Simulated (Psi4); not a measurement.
**BPH6 (SMILES [BH3-][PH3+]) at revPBE/def2-SVPD**

What is the vertical electron affinity of BPH6 at revPBE/def2-SVPD? 

The calculation is run with Psi4 1.11.

1 further run of the same task is left out (it didn't finish).

## 1. The molecule

BPH6 has 8 atoms, charge 0, and is taken as a singlet. As SMILES, `[BH3-][PH3+]`. The coordinates come from a PBE0-D4/def2-TZVP relaxation.

Bond lengths: B1–P2 1.910 Å, B1–H3 1.209 Å, B1–H4 1.209 Å, B1–H5 1.209 Å, P2–H6 1.408 Å, P2–H7 1.409 Å, P2–H8 1.408 Å. Some angles: B1–P2–H6 118.0°, B1–P2–H7 118.1°, B1–P2–H8 118.0°, P2–B1–H3 103.8°, P2–B1–H4 103.8°, P2–B1–H5 103.8°, H6–P2–H7 99.7°, H6–P2–H8 99.7°, H7–P2–H8 99.7°, H3–B1–H4 114.5°.

## 2. Energy and gradient at revPBE/def2-SVPD

Contents of job.json:

```json
{
  "schema_name": "qcschema_input",
  "schema_version": 1,
  "molecule": {
    "schema_name": "qcschema_molecule",
    "schema_version": 2,
    "symbols": ["B", "P", "H", "H", "H", "H", "H", "H"],
    "geometry": [-1.0508767, 0.42934578, -1.72720968, 0.81995217, -0.34317426, 1.26177013, -3.20006222, 0.64836503, -0.98284656, -0.69504127, -1.37987802, -3.07647413, -0.1048798, 2.37009451, -2.47535225, 0.7914173, 1.42806603, 3.24806126, 3.4451597, -0.71866285, 1.03386916, 0.16856357, -2.54205958, 2.61273534],
    "molecular_charge": 0,
    "molecular_multiplicity": 1,
    "fix_symmetry": "c1"
  },
  "driver": "gradient",
  "model": {
    "method": "revpbe",
    "basis": "def2-SVPD"
  },
  "keywords": {
    "reference": "rks",
    "puream": true,
    "e_convergence": 1e-09,
    "d_convergence": 1e-08,
    "scf_type": "pk",
    "dft_radial_points": 99,
    "dft_spherical_points": 590,
    "scf_properties": ["MULLIKEN_CHARGES", "WIBERG_LOWDIN_INDICES", "MAYER_INDICES"]
  }
}
```

Started as:

```console
$ psi4 --qcschema job.json -n 1 --memory 1600MB
```

stdout:

```text
[...]
  Running in c1 symmetry.
[...]
  Nuclear repulsion =   59.544517167020494
[...]
  Multiplicity = 1
[...]
  Nalpha       = 13
  Nbeta        = 13
[...]
    Number of basis functions: 92
[...]
   @RKS iter   1:  -369.33292159434433   -7.42062e-02   6.21356e-03 DIIS/ADIIS
[...]
   @RKS iter  10:  -369.58458333527676   -6.82121e-12   2.03021e-09 DIIS
[...]
    Orbital Energies [Eh]
    ---------------------
    Doubly Occupied:
       1A    -76.375147     2A     -6.463081     3A     -6.373103
       4A     -4.589416     5A     -4.589416     6A     -4.585430
       7A     -0.642114     8A     -0.450486     9A     -0.397507
      10A     -0.397489    11A     -0.284422    12A     -0.266101
      13A     -0.266094
[...]
  @RKS Final Energy:  -369.58458333527676
   => Energetics <=
    Nuclear Repulsion Energy =             59.5445171670204942
    One-Electron Energy =                -625.8735946053097905
    Two-Electron Energy =                 226.1629585112954999
    DFT Exchange-Correlation Energy =     -29.4184644082829152
    Empirical Dispersion Energy =           0.0000000000000000
    VV10 Nonlocal Energy =                  0.0000000000000000
    Total Energy =                       -369.5845833352767613
[...]
 Multipole Moments:
 ------------------------------------------------------------------------------------
     Multipole            Electronic (a.u.)      Nuclear  (a.u.)        Total (a.u.)
 ------------------------------------------------------------------------------------
 L = 1.  Multiply by 2.5417464519 to convert [e a0] to [Debye]
 Dipole X            :          1.0520692           -0.2562415            0.7958277
 Dipole Y            :         -0.4347838            0.1061634           -0.3286205
 Dipole Z            :          1.6799282           -0.4084037            1.2715244
 Magnitude           :                                                    1.5356131
[...]
  Mulliken Charges: (a.u.)
   Center  Symbol    Alpha    Beta     Spin     Total
       1     B     3.15513  3.15513  0.00000 -1.31027
       2     P     7.83265  7.83265  0.00000 -0.66529
       3     H     0.33325  0.33325  0.00000  0.33350
       4     H     0.33320  0.33320  0.00000  0.33361
       5     H     0.33325  0.33325  0.00000  0.33349
       6     H     0.33752  0.33752  0.00000  0.32496
       7     H     0.33749  0.33749  0.00000  0.32501
       8     H     0.33750  0.33750  0.00000  0.32499
   Total alpha = 13.00000, Total beta = 13.00000, Total charge =  0.00000
[...]
  -Total Gradient:
     Atom            X                  Y                   Z
    ------   -----------------  -----------------  -----------------
       1        0.000253674933    -0.000132900483     0.000404764953
       2        0.003448342559    -0.001387169450     0.005544457187
       3        0.007283492455    -0.000811751857    -0.002084644351
       4       -0.000951273378     0.005869769234     0.004796634470
       5       -0.002876942045    -0.006463709268     0.002815383125
       6       -0.000197995531    -0.005640778183    -0.006922810780
       7       -0.008779751830     0.001331592622     0.000281388830
       8        0.001820499553     0.007235028680    -0.004835681031
[...]
```

The result, in JSON:

```text
{
 "driver": "gradient",
 "model": {
  "method": "revpbe",
  "basis": "def2-SVPD"
 },
 "success": true,
 "return_result": [0.0002536749333068647, -0.0001329004829701795, 0.00040476495306265847, 0.0034483425590017547, -0.0013871694496064742, 0.005544457187319343, 0.0072834924546930635, -0.0008117518574439833, -0.0020846443510032092, -0.0009512733779247079, 0.005869769234471023, 0.0047966344703477826, -0.002876942045272113, -0.006463709268494738, 0.002815383125146509, -0.00019799553120981167, -0.005640778182512435, -0.0069228107800785865, -0.008779751830184701, 0.0013315926222143074, 0.0002813888296200884, 0.00182049955267434, 0.007235028679888372, -0.004835681031246458],
 "properties": {
  "calcinfo_nbasis": 92,
  "calcinfo_nmo": 92,
  "calcinfo_nalpha": 13,
  "calcinfo_nbeta": 13,
  "calcinfo_natom": 8,
  "nuclear_repulsion_energy": 59.544517167020494,
  "return_energy": -369.58458333527676,
  "return_gradient": [0.0002536749333068647, -0.0001329004829701795, 0.00040476495306265847, 0.0034483425590017547, -0.0013871694496064742, 0.005544457187319343, 0.0072834924546930635, -0.0008117518574439833, -0.0020846443510032092, -0.0009512733779247079, 0.005869769234471023, 0.0047966344703477826, -0.002876942045272113, -0.006463709268494738, 0.002815383125146509, -0.00019799553120981167, -0.005640778182512435, -0.0069228107800785865, -0.008779751830184701, 0.0013315926222143074, 0.0002813888296200884, 0.00182049955267434, 0.007235028679888372, -0.004835681031246458],
  "scf_one_electron_energy": -625.8735946053098,
  "scf_two_electron_energy": 226.1629585112955,
  "scf_xc_energy": -29.418464408282915,
  "scf_dipole_moment": [0.7958276818541192, -0.32862045122449546, 1.2715244446911642],
  "scf_total_energy": -369.58458333527676,
  "scf_total_gradient": [0.0002536749333068647, -0.0001329004829701795, 0.00040476495306265847, 0.0034483425590017547, -0.0013871694496064742, 0.005544457187319343, 0.0072834924546930635, -0.0008117518574439833, -0.0020846443510032092, -0.0009512733779247079, 0.005869769234471023, 0.0047966344703477826, -0.002876942045272113, -0.006463709268494738, 0.002815383125146509, -0.00019799553120981167, -0.005640778182512435, -0.0069228107800785865, -0.008779751830184701, 0.0013315926222143074, 0.0002813888296200884, 0.00182049955267434, 0.007235028679888372, -0.004835681031246458],
  "scf_iterations": 10
 }
}
```

Wall time 38 s (1 thread of Intel Xeon Platinum 8259CL at 2.50GHz (Skylake/Cascade Lake), shared host); peak memory 0.93 GiB.

## 3. The doublet anion, same level

Contents of run.py:

```python
import psi4

psi4.set_memory(1600000000)
psi4.set_num_threads(1)
psi4.core.set_output_file('run.log', False)

m = psi4.geometry("""
-1 2
B
P 1 1.910234
H 1 1.209149 2 103.78266
H 1 1.209077 3 114.50423 2 112.45937
H 1 1.209159 4 114.502 3 -135.11661
H 2 1.408393 1 118.03282 4 -179.98103
H 2 1.408511 6 99.69246 1 129.17104
H 2 1.408497 6 99.69328 7 101.6758
symmetry c1
""")

psi4.set_options({
    'reference': 'uks',
    'puream': True,
    'e_convergence': 1e-09,
    'd_convergence': 1e-08,
    'scf_type': 'pk',
    'dft_radial_points': 99,
    'dft_spherical_points': 590,
    'maxiter': 100,
})

energy_value, wavefunction = psi4.gradient('revpbe/def2-SVPD', molecule=m, return_wfn=True)
psi4.oeprop(wavefunction, 'WIBERG_LOWDIN_INDICES', 'MULLIKEN_CHARGES', 'DIPOLE')
print('gradient / Eh bohr^-1')
print(energy_value.np.round(6))
print(f'energy = {wavefunction.energy():.10f} Eh')
```

Started as:

```console
$ python run.py
```

run.log, shortened:

```text
[...]
  Running in c1 symmetry.
[...]
  Nuclear repulsion =   59.544512680838281
[...]
  Multiplicity = 2
[...]
  Nalpha       = 14
  Nbeta        = 13
[...]
    Number of basis functions: 92
[...]
   @UKS iter   1:  -369.01851050535885    2.40205e-01   8.20535e-03 DIIS/ADIIS
[...]
   @UKS iter  14:  -369.53596801448020   -3.44471e-11   4.21215e-09 DIIS
[...]
   @S^2 Observed:                7.505272847E-01
[...]
  @UKS Final Energy:  -369.53596801448020
   => Energetics <=
    Nuclear Repulsion Energy =             59.5445126808382810
    One-Electron Energy =                -630.3647583295330605
    Two-Electron Energy =                 230.8304066521999118
    DFT Exchange-Correlation Energy =     -29.5461290179853506
    Empirical Dispersion Energy =           0.0000000000000000
    VV10 Nonlocal Energy =                  0.0000000000000000
    Total Energy =                       -369.5359680144802041
[...]
  -Total Gradient:
     Atom            X                  Y                   Z
    ------   -----------------  -----------------  -----------------
       1       -0.000024996776     0.000000336945    -0.003084401675
       2        0.000049532048     0.000032313553     0.007391743508
       3       -0.000000124894    -0.005912079329     0.004080890179
       4        0.005136069332     0.002964648276     0.004079765510
       5       -0.005117186291     0.002949367233     0.004081866716
       6       -0.015821684438    -0.009141296031    -0.005531844394
       7       -0.000007043164     0.018212782346    -0.005506314856
       8        0.015785546771    -0.009106440246    -0.005512361839
[...]
 Multipole Moments:
 ------------------------------------------------------------------------------------
     Multipole            Electronic (a.u.)      Nuclear  (a.u.)        Total (a.u.)
[...]
  Mulliken Charges: (a.u.)
   Center  Symbol    Alpha    Beta     Spin     Total
       1     B     3.24244  3.26883 -0.02638 -1.51127
       2     P     8.71199  7.80525  0.90673 -1.51724
       3     H     0.41059  0.31446  0.09613  0.27494
       4     H     0.41049  0.31440  0.09609  0.27511
       5     H     0.41058  0.31446  0.09611  0.27496
       6     H     0.27140  0.32753 -0.05613  0.40107
       7     H     0.27121  0.32753 -0.05631  0.40126
       8     H     0.27130  0.32753 -0.05623  0.40117
   Total alpha = 14.00000, Total beta = 13.00000, Total charge = -1.00000
[...]
```

On the terminal:

```text
gradient / Eh bohr^-1
[[-2.5000e-05  0.0000e+00 -3.0840e-03]
 [ 5.0000e-05  3.2000e-05  7.3920e-03]
 [-0.0000e+00 -5.9120e-03  4.0810e-03]
 [ 5.1360e-03  2.9650e-03  4.0800e-03]
 [-5.1170e-03  2.9490e-03  4.0820e-03]
 [-1.5822e-02 -9.1410e-03 -5.5320e-03]
 [-7.0000e-06  1.8213e-02 -5.5060e-03]
 [ 1.5786e-02 -9.1060e-03 -5.5120e-03]]
energy = -369.5359680145 Eh
```

Wall time 62 s (1 thread of Intel Xeon Platinum 8259CL at 2.50GHz (Skylake/Cascade Lake), shared host); peak memory 0.94 GiB.

## 4. Summary of results

At revPBE/def2-SVPD:

| quantity | value |
| --- | --- |
| singlet BPH6: total energy | -369.58458 Eh |
| singlet BPH6: dipole moment | 3.90 D |
| singlet BPH6: HOMO energy | -7.24 eV |
| singlet BPH6: LUMO energy | -0.58 eV |
| singlet BPH6: HOMO–LUMO gap | 6.66 eV |
| singlet BPH6: largest force on an atom | 0.459 eV/Å |
| doublet anion: total energy | -369.53597 Eh |
| doublet anion: HOMO energy (highest over α and β) | 2.96 eV |
| doublet anion: LUMO energy (lowest over α and β) | 3.44 eV |
| doublet anion: ⟨S²⟩ | 0.751 |
| doublet anion: largest force on an atom | 0.982 eV/Å |
| vertical electron affinity (to the doublet anion) | -1.323 eV |

What this shows: The anion lies 1.32 eV (31 kcal/mol) above the neutral: the electron isn't bound at this level, and such a value depends on the basis. The largest force (singlet BPH6) is 0.46 eV/Å: the shape isn't a stationary point for this species at this level. Mulliken charges (singlet BPH6) run from -1.31 on B1 to +0.33 on H4; in a basis this large or diffuse they mean little. The HOMO (doublet anion) lies at positive energy, 2.96 eV, as semi-local functionals often give for anions; only total energies tell whether the electron is bound.
